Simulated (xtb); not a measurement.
xtb input (GFN2-xTB):

```bash
xtb mol.xyz --gfn 2 --ohess tight --chrg 0 --uhf 2
```
mol.xyz:
```
4

O     -0.67354394    -0.01953717     0.32301415
O      0.62461105    -0.00381502    -0.32123974
H     -1.26213964    -0.00757846    -0.43711223
H      1.26067559     0.04045887     0.46859102
```

This is H2O2 run as a triplet (`--uhf 2`), not in its singlet ground state. The O–O bond stretches far during the optimisation, so the results belong to a C2h pair of OH fragments as GFN2-xTB describes it.

End of the output:

```
    mode    ω/cm⁻¹     T·S(HO)/kcal·mol⁻¹    T·S(FR)/kcal·mol⁻¹   T·S(vib)
   ------------------------------------------------------------------------
   ------------------------------------------------------------------------

   temp. (K)  partition function   enthalpy   heat capacity  entropy
                                   cal/mol     cal/K/mol   cal/K/mol   J/K/mol
 298.15  VIB   1.29                  425.987      4.239      1.930
         ROT  0.158E+04              888.752      2.981     17.619
         INT  0.203E+04             1314.739      7.220     19.549
         TR   0.192E+27             1481.254      4.968     36.487
         TOT                        2795.9930    12.1880    56.0360   234.4548

       T/K    H(0)-H(T)+PV         H(T)/Eh          T*S/Eh         G(T)/Eh
   ------------------------------------------------------------------------
    298.15    0.445570E-02    0.261881E-01    0.266245E-01   -0.436451E-03
   ------------------------------------------------------------------------

         :::::::::::::::::::::::::::::::::::::::::::::::::::::
         ::                  THERMODYNAMIC                  ::
         :::::::::::::::::::::::::::::::::::::::::::::::::::::
Note: The following floating-point exceptions are signalling: IEEE_DENORMAL
normal termination of xtb
         :: total free energy          -8.904409022577 Eh   ::
         ::.................................................::
         :: total energy               -8.903972571472 Eh   ::
         :: zero point energy           0.021732380793 Eh   ::
         :: G(RRHO) w/o ZPVE           -0.022168831898 Eh   ::
         :: G(RRHO) contrib.           -0.000436451105 Eh   ::
         :::::::::::::::::::::::::::::::::::::::::::::::::::::

optimized geometry written to: xtbopt.xyz

           -------------------------------------------------
          | TOTAL ENERGY               -8.903972571472 Eh   |
          | TOTAL ENTHALPY             -8.877784492146 Eh   |
          | TOTAL FREE ENERGY          -8.904409022577 Eh   |
          | GRADIENT NORM               0.000308389785 Eh/α |
          | HOMO-LUMO GAP              13.759230498574 eV   |
           -------------------------------------------------

------------------------------------------------------------------------
------------------------------------------------------------------------
 total:
 SCF:
 ANC optimizer:
 analytical hessian:
```
